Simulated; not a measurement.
# AlH5NP: composite energy at a relaxed geometry in Python

Wanted for AlH5NP: a composite energy at a relaxed geometry.

Computed with the Python package of the program. The levels of theory stand in the script.

## 1. Starting point

Bond lengths: N1–P2 1.771 Å, P2–Al3 2.313 Å, N1–H4 1.061 Å, N1–H5 1.047 Å, P2–H6 1.471 Å, Al3–H7 1.653 Å, Al3–H8 1.570 Å. Angles: N1–P2–Al3 92.2°, N1–P2–H6 95.4°, Al3–P2–H6 95.1°, P2–N1–H4 104.7°, P2–N1–H5 110.9°, H4–N1–H5 100.0°, P2–Al3–H7 120.1°, P2–Al3–H8 122.8°, H7–Al3–H8 117.1°.

The script reads alh5np.xyz:

```xyz
8

N    -1.23890    0.31480   -0.76590
P    -0.70550    0.37650    0.92170
Al    1.05810   -1.06240    0.50880
H    -2.03520    1.01330   -0.82200
H    -0.54390    0.78040   -1.39480
H     0.08980    1.60530    0.77120
H     2.60890   -0.49120    0.49800
H     0.85880   -2.59390    0.22720
```

## 2. The code

Input file alh5np.py:

```python
import itertools

import dft as az
from ase.data import atomic_numbers, covalent_radii
import numpy as np


def main() -> None:
    alh5np = az.Crystal.molecule_from_extxyz("alh5np.xyz")

    calculation = alh5np.calculation().basis(gaussian="def2-SVP").functional("r2scan")
    symbols = [site.symbol for site in alh5np.cartesian_sites]
    start = np.array([site.position_ang for site in alh5np.cartesian_sites], dtype=float)
    r = calculation.relax(force_tolerance=0.01).run().report
    end = np.array(r["positions_ang"])
    radius = [covalent_radii[atomic_numbers[s]] for s in symbols]
    span = lambda where, i, j: np.linalg.norm(where[i] - where[j])
    bonded = [(i, j) for i, j in itertools.combinations(range(len(symbols)), 2) if min(span(start, i, j), span(end, i, j)) < 1.2 * (radius[i] + radius[j])]
    print("pair        before    after (A)")
    for i, j in bonded:
        print(f"{symbols[i]}{i}-{symbols[j]}{j}".ljust(10), f"{span(start, i, j):8.4f} {span(end, i, j):8.4f}")

    minimum = az.Crystal.molecule()
    for symbol, place in zip(symbols, end):
        minimum = minimum.atom(symbol, place.tolist())
    at_minimum = minimum.calculation()
    level = lambda method, basis: at_minimum.basis(gaussian=basis).correlation(method).run().report
    small, large, cluster = level("mp2", "cc-pVDZ"), level("mp2", "cc-pVTZ"), level("ccsd_t", "cc-pVDZ")
    corr = lambda each: (each["free_energy_ev"] - each["reference_energy_ev"]) / 27.211386246
    mp2_limit = (27 * corr(large) - 8 * corr(small)) / 19
    pieces = {"HF / cc-pVTZ": large["reference_energy_ev"] / 27.211386246, "MP2 correlation, DZ-TZ limit": mp2_limit, "CCSD(T) - MP2 / cc-pVDZ": corr(cluster) - corr(small)}
    for name, value in pieces.items():
        print(f"{name:32s} {value:14.6f} Ha")
    print(f"{'sum':32s} {sum(pieces.values()):14.6f} Ha")
    print("T1 diagnostic", round(cluster["correlation"]["coupled_cluster"]["t1_diagnostic"], 4))


if __name__ == "__main__":
    main()
```

## 3. What the engine is handed

The package turns the script's settings into the engine's input (first run):

```yaml
crystal:
  periodic: [false, false, false]
  atoms:
    - { symbol: "N", position_ang: [-1.2389, 0.3148, -0.7659] }
    - { symbol: P, position_ang: [-0.7055, 0.3765, 0.9217] }
    - { symbol: Al, position_ang: [1.0581, -1.0624, 0.5088] }
    - { symbol: H, position_ang: [-2.0352, 1.0133, -0.822] }
    - { symbol: H, position_ang: [-0.5439, 0.7804, -1.3948] }
    - { symbol: H, position_ang: [0.0898, 1.6053, 0.7712] }
    - { symbol: H, position_ang: [2.6089, -0.4912, 0.498] }
    - { symbol: H, position_ang: [0.8588, -2.5939, 0.2272] }
basis:
  gaussian:
    orbitals: def2-SVP
hamiltonian:
  xc: r2scan
relax:
  f_tol: 0.01
```

## 4. The run

Run with:

```console
$ python alh5np.py
```

Log:

```text
pair        before    after (A)
N0-P1        1.7710   1.7250
N0-H3        1.0607   1.0166
N0-H4        1.0466   1.0162
P1-Al2       2.3133   2.3113
P1-H5        1.4714   1.4409
Al2-H6       1.6527   1.5914
Al2-H7       1.5699   1.5897
HF / cc-pVTZ                        -640.054153 Ha
MP2 correlation, DZ-TZ limit          -0.491194 Ha
CCSD(T) - MP2 / cc-pVDZ               -0.056948 Ha
sum                                 -640.602296 Ha
T1 diagnostic 0.0133
```

Wall time 47 s (1 thread of Arm Neoverse V2, shared host); peak memory 0.37 GiB.

## 5. How the relaxation of run 0 went

The steps of the relaxation:

| step | energy from step 1 (eV) | largest force component (eV/Å) |
| --- | --- | --- |
| 1 | 0.0000 | 1.6641 |
| 2 | -0.1821 | 1.3723 |
| 3 | -0.2167 | 1.0034 |
| 4 | -0.2838 | 0.2344 |
| 5 | -0.2922 | 0.2097 |
| 6 | -0.3321 | 0.2146 |
| 7 | -0.3518 | 0.3482 |
| 8 | -0.3658 | 0.2029 |
| 9 | -0.3687 | 0.0618 |
| 10 | -0.3696 | 0.0524 |
| 11 | -0.3708 | 0.0156 |
| 12 | -0.3708 | 0.0057 |

Step 1 is the start.

Before: Bond lengths: N1–P2 1.771 Å, P2–Al3 2.313 Å, N1–H4 1.061 Å, N1–H5 1.047 Å, P2–H6 1.471 Å, Al3–H7 1.653 Å, Al3–H8 1.570 Å. Angles: N1–P2–Al3 92.2°, N1–P2–H6 95.4°, Al3–P2–H6 95.1°, P2–N1–H4 104.7°, P2–N1–H5 110.9°, H4–N1–H5 100.0°, P2–Al3–H7 120.1°, P2–Al3–H8 122.8°, H7–Al3–H8 117.1°.

After: Bond lengths: N1–P2 1.725 Å, P2–Al3 2.311 Å, N1–H4 1.017 Å, N1–H5 1.016 Å, P2–H6 1.441 Å, Al3–H7 1.591 Å, Al3–H8 1.590 Å. Angles: N1–P2–Al3 105.9°, N1–P2–H6 107.9°, Al3–P2–H6 101.0°, P2–N1–H4 113.8°, P2–N1–H5 119.0°, H4–N1–H5 110.3°, P2–Al3–H7 116.9°, P2–Al3–H8 120.6°, H7–Al3–H8 121.9°.

Run 0 is this relaxation; the runs after it count from 1.

## 6. The runs side by side

From the records of these 3 runs:

| run | basis | method | energy (eV) | iterations in all | CPU time (s) |
| --- | --- | --- | --- | --- | --- |
| 1 | cc-pVDZ | mp2 | -17425.1570 | 12 | 0.64 |
| 2 | cc-pVTZ | mp2 | -17429.0619 | 14 | 2.5 |
| 3 | cc-pVDZ | ccsd_t | -17426.7066 | 18 | 2 |

## 7. What came out

| quantity | value |
| --- | --- |
| T1 diagnostic | 0.0133 |
| composite energy | -640.602296 Ha |
| runs compared | 3 |

In words: All 3 runs converged (12 to 18 cycles). A T1 diagnostic under about 0.02 supports a single-reference treatment, as here. Run 0: The relaxation took 11 moves; the largest shift is 0.962 Å, of atom 7 (H). So large a move can change the bonding: the results belong to the relaxed structure. Reading the output:
- The sum leaves out core correlation, relativity, the Hartree-Fock basis error and zero-point energy; a DZ-TZ extrapolation is rough.
- Inner cores stay frozen, so this is valence correlation.
- For Al to Cl the sets with a tight d function, cc-pV(X+d)Z, are usual.
